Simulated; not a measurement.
Input file:

```yaml
crystal:
  periodic: [false, false, false]
  atoms:
    - {symbol: Al, position_ang: [0.000000, 0.000000, 0.352569]}
    - {symbol: Al, position_ang: [0.000000, 0.000000, -2.324369]}
    - {symbol: H, position_ang: [0.000000, 0.000000, 1.971799]}
basis:
  gaussian: {orbitals: cc-pVDZ}
total_charge: 1
magnetization: {spin_polarized: true, initial_magnetization: 2}
correlation: {method: ccsdtq, electrons: outside_noble_gas}
```

```sh
$ dft run in.yaml --threads 2 --pin off --events-out ev --progress --plain --max-ram 24576MiB --backend cuda --devices 0, --max-vram 18GiB
```

The program prints:

```
742 factors; integrals over basis functions are off by at most 1.8e-7 eV
mean field evaluation 1: about -13172.2974 eV, gradient 6.1e0 eV
mean field evaluation 2: about -13172.2990 eV, gradient 6.1e0 eV
mean field evaluation 4: about -13173.1778 eV, gradient 1.2e0 eV
mean field evaluation 8: about -13173.2518 eV, gradient 2.0e-1 eV
mean field evaluation 16: about -13173.1765 eV, gradient 1.2e0 eV
mean field evaluation 32: about -13173.2602 eV, gradient 1.7e-5 eV
mean field evaluation 64: about -13173.2602 eV, gradient 1.2e-2 eV
mean field evaluation 96: about -13170.8689 eV, gradient 7.0e-4 eV
mean field evaluation 128: about -13170.7220 eV, gradient 2.7e-4 eV
mean field evaluation 160: about -13170.7331 eV, gradient 3.1e-4 eV
...
cycle  11  -2.78076779 eV  change    9.1e-6 eV  update   8.7e-5
cycle  12  -2.78076092 eV  change    6.9e-6 eV  update   3.9e-5
cycle  13  -2.78078486 eV  change   -2.4e-5 eV  update   1.9e-5
cycle  14  -2.78079767 eV  change   -1.3e-5 eV  update   8.3e-6
cycle  15  -2.78079824 eV  change   -5.7e-7 eV  update   4.4e-6
cycle  16  -2.78079618 eV  change    2.1e-6 eV  update   2.6e-6
cycle  17  -2.78079517 eV  change    1.0e-6 eV  update   1.3e-6
cycle  18  -2.78079504 eV  change    1.4e-7 eV  update   7.5e-7
cycle  19  -2.78079572 eV  change   -6.8e-7 eV  update   4.2e-7
cycle  20  -2.78079609 eV  change   -3.7e-7 eV  update   2.3e-7
Total energy: -13176.04098122 eV, -484.2105750184 hartree
```

For the same geometry and basis full CI lies 0.3 meV higher.

Ran on 2 threads of AMD EPYC 7R13 with a shared H100 80 GB, shared host: 17 s wall, 0.86 GiB peak host memory.
